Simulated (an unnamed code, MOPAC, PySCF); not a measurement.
Noncovalent pair: HCl (SMILES Cl) (first 2 atoms) with HCl (SMILES Cl); geometry from B3LYP-D3(BJ)/def2-TZVP, rigid monomers moved along the line of their centres of mass till Cl1···H4 is 2.86 Å.
(charge 0, multiplicity 1):
```xyz
4

Cl     0.1615     0.4701     0.0703
H     -0.6097    -0.4458    -0.3928
Cl    -0.7746    -1.1269     3.7525
H     -0.3550    -0.4815     2.7195
```

Counterpoise-corrected where a basis set is named; no monomer relaxation. Rows marked so take none.

Rows in 6-311+G** carry no dispersion term and start afresh at each structure. The state reached by PM3 isn't checked.

The values were computed with the unnamed code (Gaussian orbitals); MOPAC for PM3 (differences of heats of formation); PySCF for 6-311+G** rows, the dispersion terms.

### Question
One of these levels gives -4.0 kJ/mol for the interaction energy. Which?
(A) B3LYP-D3(BJ)/def2-TZVPPD
(B) B3LYP/6-311+G** (no counterpoise)
(C) PM3

### Answer
C, PM3. The others give -5.8 (B3LYP/6-311+G** (no counterpoise)), -7.8 (B3LYP-D3(BJ)/def2-TZVPPD)

The unnamed code is a quantum-chemistry and plane-wave program.
